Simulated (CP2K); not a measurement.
# C2F3N (SMILES N#CC(F)(F)F): GFN2-xTB, part 2 of 2

CP2K 2026.2.

## 3. The distorted shape, same level

run.inp reads:

```
&GLOBAL
  PROJECT_NAME run
  RUN_TYPE ENERGY
  PRINT_LEVEL MEDIUM
&END
&FORCE_EVAL
  METHOD Quickstep
  &DFT
    &QS
      METHOD XTB
      EPS_DEFAULT 1.0E-10
      &XTB
        GFN_TYPE TBLITE
        &TBLITE
          METHOD GFN2
        &END
        CHECK_ATOMIC_CHARGES F
      &END
    &END
    &POISSON
      PERIODIC NONE
      POISSON_SOLVER ANALYTIC
    &END
    &SCF
      SCF_GUESS ATOMIC
      EPS_SCF 1.0E-07
      MAX_SCF 150
      ADDED_MOS 2
      &DIAGONALIZATION
        ALGORITHM STANDARD
      &END
      &MIXING
        METHOD DIRECT_P_MIXING
        ALPHA 0.4
      &END
    &END
    &PRINT
      &MOMENTS
        PERIODIC F
        REFERENCE COM
        MAX_MOMENT 1
      &END
      &MO ON
        ENERGIES T
        OCCUPATION_NUMBERS T
        NDIGITS 6
        &EACH
          QS_SCF 0
        &END
        ADD_LAST NUMERIC
      &END
      &HIRSHFELD OFF
      &END
    &END
  &END
  &SUBSYS
    &CELL
      ABC 18.5 19.1 18.7
      PERIODIC NONE
    &END
    &COORD
      N     10.324193     8.001392    10.700217
      C      9.788293     8.895892    10.224517
      C      9.095693    10.052092     9.609517
      F      7.986093     9.650692     9.004417
      F     10.513907    11.098608     7.999783
      F      8.776893    10.941292    10.540317
    &END
  &END
&END
```

Started as:

```console
$ OMP_NUM_THREADS=1 cp2k.psmp -i run.inp -o run.out
```

What it wrote:

```text
CP2K| version string:                                       CP2K version 2026.2
 CP2K| Input file name                                                   run.inp

 GLOBAL| Basis set file name                                           BASIS_SET
 GLOBAL| Potential file name                                           POTENTIAL
 GLOBAL| Coordinate file name                                      __STD_INPUT__
 GLOBAL| Method name                                                        CP2K
 GLOBAL| Project name                                                        run
 GLOBAL| Run type                                                         ENERGY
 GLOBAL| FFT library                                                       FFTW3
 GLOBAL| Diagonalization library                                       ScaLAPACK
 GLOBAL| Global print level                                               MEDIUM
 GLOBAL| Total number of message passing processes                             1
 GLOBAL| Number of threads for this process                                    1
 GLOBAL| CPU model name                                 Intel(R) Xeon(R) 6975P-C

 CELL| Volume [angstrom^3]:                                          6607.645000
 CELL| Vector a [angstrom]:      18.500     0.000     0.000   |a| =    18.500000
 CELL| Vector b [angstrom]:       0.000    19.100     0.000   |b| =    19.100000
 CELL| Vector c [angstrom]:       0.000     0.000    18.700   |c| =    18.700000
 CELL| Angle (b,c), alpha [degree]:                                    90.000000
 CELL| Angle (a,c), beta  [degree]:                                    90.000000
 CELL| Angle (a,b), gamma [degree]:                                    90.000000
 CELL| Numerically orthorhombic:                                             YES
 CELL| Periodicity                                                          NONE

 GENERATE|  Preliminary Number of Bonds generated:                             0
 GENERATE|  Achieved consistency in connectivity generation.

                  #####   #####        #     #   #     #       #
                 #     # #     #      #    ##### #     #   # #####  ####
                 #     # #           #       #   ###   #       #   #    #
                 #     #  #####     #        #   #  #  #   #   #   ######
                 #   # #       #   #         #   #   # #   #   #   #
                 #    #  #     #  #          #   #  #  # # #   #    #   #
                  #### #  #####  #           #   ###   ##  #   #     ###

                                   GFN2-xTB
                                 Version 0.0

 xTB| Parameter file                                             xTB1_parameters
 xTB| Basis expansion STO-NG                                                   6
 xTB| Basis expansion STO-NG for Hydrogen                                      4
 xTB| Repulsive pair potential accuracy                               0.1000E-09
 xTB| Repulsive enhancement factor                                      0.000000
 xTB| Halogen interaction potential                                            T
 xTB| Halogen interaction potential cutoff radius                         20.000
 xTB| Nonbonded interactions                                                   F
 xTB| vdW potential type:                                              DFTD3(BJ)
 xTB| D3 Dispersion: Parameter                                         dftd3.dat
 xTB| Huckel constants ks kp kd                        1.850     2.250     2.000
 xTB| Huckel constants ksp k2sh                                  2.080     2.850
 xTB| Mataga-Nishimoto exponent                                            2.000
 xTB| Repulsion potential exponent                                         1.500
 xTB| Coordination number scaling kcn(s) kcn(p) kc     0.006    -0.003    -0.005
 xTB| Electronegativity scaling                                           -0.007
 xTB| Halogen potential scaling kxr kx2                          1.300     0.440
 xTB| SCC mixer:                                                       AUTO
 xTB| tblite accuracy:                                                 1.000E+00
 xTB| tblite SCC mixer damping:                                            0.400
 xTB| tblite SCC mixer iterations:                                           250
 xTB| tblite SCC mixer memory:                                               250
 xTB| tblite SCC mixer solver:                                         GVD
 xTB| tblite SCC mixer omega0:                                         1.000E-02
 xTB| tblite SCC mixer min weight:                                     1.000E+00
 xTB| tblite SCC mixer max weight:                                     1.000E+05
 xTB| tblite SCC mixer weight factor:                                  1.000E-02

 ATOMIC KIND INFORMATION

  1. Atomic kind: N                                     Number of atoms:       1

     Orbital Basis Set                                                 N _STO-4G

       Number of orbital shell sets:                                           2
       Number of orbital shells:                                               2
       Number of primitive Cartesian functions:                                8
       Number of Cartesian basis functions:                                    4
       Number of spherical basis functions:                                    4
       Norm type:                                                              3

     AE Potential information for                                       Nitrogen
       Gaussian exponent of the core charge distribution:               3.555556
       Electronic configuration (s p d ...):                       2   3   0   0

[... 102 lines left out ...]
  Step     Update method      Time    Convergence         Total energy    Change
[... 40 lines left out ...]
    40 TBLite/Diag 0.40E+00    0.0     0.00000088       -21.2110410926 -2.74E-12
    41 TBLite/Diag 0.40E+00    0.0     0.00000027       -21.2110410926  5.97E-13
    42 TBLite/Diag 0.40E+00    0.0     0.00000005       -21.2110410926  1.46E-13

  *** SCF run converged in    42 steps ***

  Core Hamiltonian energy:                                    -21.41125163599158
  Repulsive potential energy:                                   0.14359615058735
  Electrostatic energy:                                         0.05920913055361
  Self-consistent dispersion energy:                           -0.00259590741279
  Non-self consistent dispersion energy:                        0.00000117494951
  Correction for halogen bonding:                               0.00000000000000
  Electronic entropic energy:                                  -0.00000000528308
  Fermi energy:                                                -0.46167824657462

  Total energy:                                               -21.21104109259697
  Total energy (extrapolated to T->0):                        -21.21104108995543

 MULLIKEN POPULATION ANALYSIS

  # Atom   Element   Kind        Atomic population                    Net charge
       1     N          1                 5.052292                     -0.052292
       2     C          2                 3.863898                      0.136102
       3     C          2                 3.626707                      0.373293
       4     F          3                 7.083539                     -0.083539
       5     F          3                 7.289977                     -0.289977
       6     F          3                 7.083586                     -0.083586
 # Total charge                          34.000000                      0.000000

 TB_DIPOLE| Dipole type                                             non-periodic
 TB_DIPOLE| Ref. Point [Bohr]      17.69215204      18.72800721      18.12493289
 TB_DIPOLE| Moment [a.u.]          -0.49489078      -0.74527825       0.88099308
 TB_DIPOLE| Moment [Debye]         -1.25788677      -1.89430819       2.23926085
 TB_DIPOLE| Derivative [a.u.]       0.00000000       0.00000000       0.00000000

 MO| EIGENVALUES AND OCCUPATION NUMBERS
 MO|
 MO|  Index      Eigenvalue [a.u.]        Eigenvalue [eV]             Occupation
 MO|      1              -0.941880             -25.629846               2.000000
 MO|      2              -0.932007             -25.361198               2.000000
 MO|      3              -0.769223             -20.931630               2.000000
[... 20 lines of this table left out ...]
 MO|     24               1.000279              27.218972               0.000000
 MO| Sum:                                                              34.000000
 MO| E(Fermi):           -0.461678 a.u.        -12.562904 eV

 ENERGY| Total FORCE_EVAL ( QS ) energy [hartree]            -21.211041092596972

 MEMORY| Estimated peak process memory [MiB]                                 190

 -------------------------------------------------------------------------------
 ----                             MULTIGRID INFO                            ----
 -------------------------------------------------------------------------------
 total grid count     :           600              cutoff [a.u.]            1.00

 -------------------------------------------------------------------------------
 -                                                                             -
 -                                T I M I N G                                  -
 -                                                                             -
 -------------------------------------------------------------------------------
 SUBROUTINE                       CALLS  ASD         SELF TIME        TOTAL TIME
                                MAXIMUM       AVERAGE  MAXIMUM  AVERAGE  MAXIMUM
 CP2K                                 1  1.0    0.003    0.003    0.063    0.063
 qs_energies                          1  2.0    0.000    0.000    0.055    0.055
 scf_env_do_scf                       1  3.0    0.000    0.000    0.053    0.053
 scf_env_do_scf_inner_loop           42  4.0    0.005    0.005    0.053    0.053
 qs_scf_new_mos                      42  5.0    0.000    0.000    0.039    0.039
 calculate_dm_sparse                 43  6.0    0.000    0.000    0.020    0.020
 cp_dbcsr_plus_fm_fm_t               43  7.0    0.000    0.000    0.019    0.019
 dbcsr_multiply_generic              43  8.0    0.001    0.001    0.015    0.015
 copy_dbcsr_to_fm                    85  6.5    0.000    0.000    0.009    0.009
 make_m2s                            86  9.0    0.000    0.000    0.008    0.008
 dbcsr_complete_redistribute        171  8.2    0.003    0.003    0.008    0.008
 eigensolver                         43  6.0    0.001    0.001    0.007    0.007
 qs_diis_b_step                      41  6.0    0.000    0.000    0.007    0.007
 qs_ks_update_qs_env                 42  5.0    0.000    0.000    0.006    0.006
 cp_fm_syevd                         43  7.0    0.000    0.000    0.005    0.005
 -------------------------------------------------------------------------------

 -------------------------------------------------------------------------------
```

Run time: 0.93 s. Hardware: 1 thread of Intel Xeon 6975P-C (Granite Rapids), shared host; peak memory 0.23 GiB.

## 4. Results

This closing draws on all 2 parts.

At GFN2-xTB:

```
                                                         quantity         value
                                        first shape: total energy  -21.33587 Eh
           first shape: dipole moment (from atomic charges alone)        0.81 D
                                         first shape: HOMO energy     -13.66 eV
                                         first shape: LUMO energy      -8.27 eV
                                       first shape: HOMO–LUMO gap       5.39 eV
                                    distorted shape: total energy  -21.21104 Eh
       distorted shape: dipole moment (from atomic charges alone)        3.19 D
                                     distorted shape: HOMO energy     -13.00 eV
                                     distorted shape: LUMO energy     -12.14 eV
                                   distorted shape: HOMO–LUMO gap       0.86 eV
energy change with the C3–F5 bond stretched from 1.326 to 2.387 Å      3.397 eV
```

**Reading.** One bond (distorted shape) is far stretched, which a spin-restricted single reference describes badly. With the C3–F5 bond stretched from 1.326 to 2.387 Å the energy rises by 3.40 eV (78 kcal/mol). The first shape isn't relaxed at this level, so the change isn't measured from a minimum. A restricted reference can't describe the breaking bond well at this length. The dipole (first shape) comes from point charges on the atoms alone, without atomic dipoles, so it is partial. The dipole (distorted shape) comes from point charges on the atoms alone, without atomic dipoles, so it is partial.
